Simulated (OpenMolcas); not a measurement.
# triplet AlH3, step by step

Wanted: a series of 9 runs (ROHF/3-21G, CASSCF(6,7)/3-21G, CASPT2(6,7)/3-21G, CASPT2[IPEA 0](6,7)/3-21G, SC-NEVPT2(6,7)/3-21G, PC-NEVPT2(6,7)/3-21G, MC-PDFT[tPBE](6,7)/3-21G, MRCI(6,7)/3-21G, and more) of triplet AlH3. 

Program for the calculation: OpenMolcas 26.06.

**1. The molecule**

The species is AlH3 (4 atoms), meant as a triplet with charge 0. As SMILES of the parent species, `[AlH3]`. The coordinates come from a PBE0-D4/def2-TZVP relaxation. That shape belongs to the parent species and isn't relaxed for this state.

Bond lengths: Al1–H2 1.586 Å, Al1–H3 1.586 Å, Al1–H4 1.586 Å. Angles: H2–Al1–H3 120.0°, H2–Al1–H4 120.0°, H3–Al1–H4 120.0°.

**2. The energy at ROHF/3-21G (run 1)**

step1.input

```
* AlH3 Hartree-Fock
>>> EXPORT MOLCAS_PRINT=2

&GATEWAY
 BASLIB = $CurrDir
 COORD
 4
 angstrom
 Al       0.013700      -0.014800      -0.005100
 H        0.633200       0.670900       1.283600
 H       -1.340800      -0.832000       0.105100
 H        0.749400       0.115700      -1.403900
 BASIS = 3-21G
 GROUP = NoSym

&SEWARD

&SCF
 UHF
 SPIN = 3
 PRORBITALS = 1 1

&RASSCF
 FILEORB = $Project.UnaOrb
 SPIN = 3
 NACTEL = 2 0 0
 INACTIVE = 7
 RAS2 = 2
 OUTORBITALS = Canonical
 ORBLISTING = Nothing
```

The basis set 3-21G is read from a file made from the Basis Set Exchange's data (not shown).

Started as:

```
export MOLCAS_MEM=1860
pymolcas step1.input > step1.log
```

What it wrote:

```text
--- Start Module: gateway ---
[...]
--- Stop Module: gateway /rc=_RC_ALL_IS_WELL_ ---
[...]
      Basis functions           19
[...]
--- Start Module: scf ---
[...]
       Convergence after  23 Iterations
[...]
::    Total SCF energy                               -242.0980443542
[...]
      Total spin, S                                     1.0016144650
[...]
--- Stop Module: scf /rc=_RC_ALL_IS_WELL_ ---
--- Start Module: rasscf ---
[...]
      Number of active orbitals                  2
[...]
      Spin quantum number                      1.0
[...]
      Active orbitals                            2
[...]
      Number of CSFs                             1
[...]
      Number of root(s) required                 1
[...]
      Convergence after 10 iterations
[...]
      printout of CI-coefficients larger than  0.05 for root  1
      energy=    -242.096568
      conf/sym  11     Coeff  Weight
             1  uu   1.00000 1.00000
      Natural orbitals and occupation numbers for root  1
      sym 1:   1.000000   1.000000
      ************************************************************************************************************************
      *                                                    Final results                                                     *
[...]
::    RASSCF root number  1 Total energy:   -242.09656755
[...]
      Total electronic charge=   16.000000
      Total            charge=   -0.000000
[...]
      Dipole Moment (debye):
      Origin of the operator (angstrom)=    0.0137   -0.0148   -0.0051
                   X=  1.4224E+00               Y=  2.4995E-01               Z= -2.7015E+00           Total=  3.0633E+00
      Quadrupole Moment (debye*angstrom):
[...]
--- Stop Module: rasscf /rc=_RC_ALL_IS_WELL_ ---
[...]
```

Wall time 3.3 s (1 thread of Intel Xeon Platinum 8259CL at 2.50GHz (Skylake/Cascade Lake), shared host); peak memory 0.37 GiB.

**3. A single-point energy at CASSCF(6,7)/3-21G (run 2)**

step2.input

```
>>> EXPORT MOLCAS_PRINT=2

&GATEWAY
  BasLib
  $CurrDir
  Coord
  4
  angstrom
  Al       0.013700      -0.014800      -0.005100
  H        0.633200       0.670900       1.283600
  H       -1.340800      -0.832000       0.105100
  H        0.749400       0.115700      -1.403900
  Basis
  3-21G
  Group
  NoSym

&SEWARD

&RASSCF
  FileOrb
  $CurrDir/step1.RasOrb
  Spin
  3
  Nactel
  6 0 0
  Inactive
  5
  Ras2
  7
  OrbListing
  Nothing
```

The basis set 3-21G is read from a file made from the Basis Set Exchange's data (not shown).

Started as:

```
export MOLCAS_MEM=1860
pymolcas step2.input > step2.log
```

What it wrote:

```text
--- Start Module: gateway ---
[...]
--- Stop Module: gateway /rc=_RC_ALL_IS_WELL_ ---
--- Start Module: seward ---
[...]
      Basis functions           19
--- Stop Module: seward /rc=_RC_ALL_IS_WELL_ ---
--- Start Module: rasscf ---
[...]
      Number of active orbitals                  7
[...]
      Spin quantum number                      1.0
[...]
      Active orbitals                            7
[...]
      Number of CSFs                           588
[...]
      Number of root(s) required                 1
[...]
      Convergence after 12 iterations
[...]
      printout of CI-coefficients larger than  0.05 for root  1
      energy=    -242.146176
      conf/sym  1111111     Coeff  Weight
             1  22uu000  -0.96266 0.92671
            22  u2duu00  -0.07831 0.00613
            24  u2du00u   0.05767 0.00333
            27  202u00u  -0.10925 0.01194
            29  ud2u0u0   0.06145 0.00378
            39  u2ud00u   0.09552 0.00912
[...]
      Natural orbitals and occupation numbers for root  1
      sym 1:   1.953494   1.926523   1.015365   1.000000   0.014596   0.028606   0.061416
      ************************************************************************************************************************
      *                                                    Final results                                                     *
[...]
::    RASSCF root number  1 Total energy:   -242.14617648
[...]
      Total electronic charge=   16.000000
      Total            charge=   -0.000000
[...]
      Dipole Moment (debye):
      Origin of the operator (angstrom)=    0.0137   -0.0148   -0.0051
                   X=  8.1239E-01               Y=  1.4202E-01               Z= -1.5423E+00           Total=  1.7489E+00
      Quadrupole Moment (debye*angstrom):
[...]
--- Stop Module: rasscf /rc=_RC_ALL_IS_WELL_ ---
[...]
```

Wall time 2.6 s (1 thread of Intel Xeon Platinum 8259CL at 2.50GHz (Skylake/Cascade Lake), shared host); peak memory 0.37 GiB.

Runs 3 to 7 aren't shown in full; the table further down has their settings and results.

**4. The energy at MRCI(6,7)/3-21G (run 8)**

step8.inp

```
* AlH3 MRCI

&gateway
  baslib=$CurrDir
  coord
  4
  angstrom
  Al       0.013700      -0.014800      -0.005100
  H        0.633200       0.670900       1.283600
  H       -1.340800      -0.832000       0.105100
  H        0.749400       0.115700      -1.403900
  basis=3-21G
  group=NoSym

&seward

&rasscf
  fileorb=$CurrDir/step2.RasOrb
  spin=3
  nactel=6 0 0
  inactive=5
  ras2=7
  orblisting=Nothing

&motra
  lumorb
  frozen=5

&guga
  electrons=6
  spin=3
  inactive=0
  active=7
  ciall=1

&mrci
  sdci
```

The basis set 3-21G is read from a file made from the Basis Set Exchange's data (not shown).

Started as:

```
export MOLCAS_MEM=1860
pymolcas step8.inp > step8.log
```

What it wrote:

```text
--- Start Module: gateway ---
[...]
--- Stop Module: gateway /rc=_RC_ALL_IS_WELL_ ---
[...]
      Basis functions           19
[...]
      Number of active orbitals                  7
[...]
      Spin quantum number                      1.0
[...]
      Active orbitals                            7
[...]
      Number of CSFs                           588
[...]
      Number of root(s) required                 1
[...]
      Convergence after  5 iterations
[...]
      printout of CI-coefficients larger than  0.05 for root  1
      energy=    -242.146176
      conf/sym  1111111     Coeff  Weight
             1  22uu000  -0.96266 0.92671
            22  u2duu00  -0.07831 0.00613
            24  u2du00u   0.05767 0.00333
            27  202u00u  -0.10925 0.01193
            29  ud2u0u0   0.06145 0.00378
            39  u2ud00u   0.09552 0.00912
[...]
      Natural orbitals and occupation numbers for root  1
      sym 1:   1.953491   1.926525   1.015364   1.000000   0.014595   0.028609   0.061416
      ************************************************************************************************************************
      *                                                    Final results                                                     *
[...]
::    RASSCF root number  1 Total energy:   -242.14617648
[...]
      Dipole Moment (debye):
      Origin of the operator (angstrom)=    0.0137   -0.0148   -0.0051
                   X=  8.1234E-01               Y=  1.4199E-01               Z= -1.5423E+00           Total=  1.7489E+00
      Quadrupole Moment (debye*angstrom):
[...]
      *** WARNING: Default frozen orbitals is overwritten by user input.
      *** Default values:   2
[...]
--- Start Module: guga ---
[...]
--- Stop Module: guga /rc=_RC_ALL_IS_WELL_ ---
--- Start Module: mrci ---
[...]
       (But an ACPF correction will be computed)
       USE THE DEFAULT ACPF G-VALUE GFAC=  0.33333333333333331
[...]
                      CI ENERGY:  -242.16071295
[...]
                ACPF CORRECTION:    -0.00011539
[...]
      Total electronic charge=   16.000000
      Total            charge=    0.000000
[...]
     ACPF CORRECTION:     -0.00011539
[...]
  CI State   1     Total energy:   -242.16071295     QDav:     -0.00017378     QACPF:     -0.00011539
[...]
--- Stop Module: mrci /rc=_RC_ALL_IS_WELL_ ---
[...]
```

It took 4.5 s on 1 thread of Intel Xeon Platinum 8259CL at 2.50GHz (Skylake/Cascade Lake), shared host; peak memory 0.37 GiB.

**5. The energy at MRACPF(6,7)/3-21G (run 9)**

step9.inp

```
&GATEWAY
  BasLib=$CurrDir
  Coord
  4
  angstrom
  Al       0.013700      -0.014800      -0.005100
  H        0.633200       0.670900       1.283600
  H       -1.340800      -0.832000       0.105100
  H        0.749400       0.115700      -1.403900
  Basis=3-21G
  Group=NoSym

&SEWARD

&RASSCF
  FileOrb=$CurrDir/step2.RasOrb
  Spin=3
  Nactel=6 0 0
  Inactive=5
  Ras2=7
  OrbListing=Nothing

&MOTRA
  LumOrb
  Frozen=5

&GUGA
  Electrons=6
  Spin=3
  Inactive=0
  Active=7
  CIAll=1

&MRCI
  ACPF
```

The basis set 3-21G is read from a file made from the Basis Set Exchange's data (not shown).

Started as:

```
export MOLCAS_MEM=1860
pymolcas step9.inp > step9.log
```

What it wrote:

```text
--- Start Module: gateway ---
[...]
--- Stop Module: gateway /rc=_RC_ALL_IS_WELL_ ---
[...]
      Basis functions           19
[...]
      Number of active orbitals                  7
[...]
      Spin quantum number                      1.0
[...]
      Active orbitals                            7
[...]
      Number of CSFs                           588
[...]
      Number of root(s) required                 1
[...]
      Convergence after  5 iterations
[...]
      printout of CI-coefficients larger than  0.05 for root  1
      energy=    -242.146176
      conf/sym  1111111     Coeff  Weight
             1  22uu000  -0.96266 0.92671
            22  u2duu00  -0.07831 0.00613
            24  u2du00u   0.05767 0.00333
            27  202u00u  -0.10925 0.01193
            29  ud2u0u0   0.06145 0.00378
            39  u2ud00u   0.09552 0.00912
[...]
      Natural orbitals and occupation numbers for root  1
      sym 1:   1.953491   1.926525   1.015364   1.000000   0.014595   0.028609   0.061416
      ************************************************************************************************************************
      *                                                    Final results                                                     *
[...]
::    RASSCF root number  1 Total energy:   -242.14617648
[...]
      Dipole Moment (debye):
      Origin of the operator (angstrom)=    0.0137   -0.0148   -0.0051
                   X=  8.1234E-01               Y=  1.4199E-01               Z= -1.5423E+00           Total=  1.7489E+00
      Quadrupole Moment (debye*angstrom):
[...]
      *** WARNING: Default frozen orbitals is overwritten by user input.
      *** Default values:   2
[...]
--- Start Module: guga ---
[...]
--- Stop Module: guga /rc=_RC_ALL_IS_WELL_ ---
--- Start Module: mrci ---
[...]
       USE THE DEFAULT ACPF G-VALUE GFAC=  0.33333333333333331
[...]
    MR ACPF CALCULATION.
[...]
            REFERENCE CI ENERGY:  -242.14617648
[...]
        ACPF CORRELATION ENERGY:    -0.01465294
                    ACPF ENERGY:  -242.16082942
[...]
      Total electronic charge=   16.000000
      Total            charge=    0.000000
[...]
  ACPF State   1     Total energy:   -242.16082942
[...]
--- Stop Module: mrci /rc=_RC_ALL_IS_WELL_ ---
[...]
```

Wall time 4.5 s (1 thread of Intel Xeon Platinum 8259CL at 2.50GHz (Skylake/Cascade Lake), shared host); peak memory 0.37 GiB.

**6. All runs side by side**

```tsv
run	level	active rule	inactive	energy (Eh)	dipole moment (D) of the reference	wall time
1	ROHF/3-21G	–	–	-242.096568	3.06	3.3 s
2	CASSCF(6,7)/3-21G	full valence	5	-242.146176	1.75	2.6 s
3	CASPT2(6,7)/3-21G	full valence	5	-242.157131	1.75	2.5 s
4	CASPT2[IPEA 0](6,7)/3-21G	full valence	5	-242.157885	1.75	2.6 s
5	SC-NEVPT2(6,7)/3-21G	full valence	5	-242.156341	1.75	2.8 s
6	PC-NEVPT2(6,7)/3-21G	full valence	5	-242.156507	1.75	2.8 s
7	MC-PDFT[tPBE](6,7)/3-21G	full valence	5	-242.498833	1.75	2.8 s
8	MRCI(6,7)/3-21G	full valence	5	-242.160713	1.75	4.5 s
9	MRACPF(6,7)/3-21G	full valence	5	-242.160829	1.75	4.5 s
```

**7. Outcome**

```
                                                quantity          value
                  run 9, MRACPF(6,7)/3-21G: total energy  -242.16083 Eh
run 9, MRACPF(6,7)/3-21G: dipole moment (CASSCF density)         1.75 D
```

What this shows: Below the ROHF energy at the same shape and in the same basis (3-21G): CASSCF(6,7) -49.6 mEh; CASPT2(6,7) -60.6 mEh; CASPT2[IPEA 0](6,7) -61.3 mEh; SC-NEVPT2(6,7) -59.8 mEh; PC-NEVPT2(6,7) -59.9 mEh; MRCI(6,7) -64.1 mEh. Active-space methods hold only the correlation inside their space unless a perturbation or CI step follows. All runs together took 29 s, the longest 4.5 s.
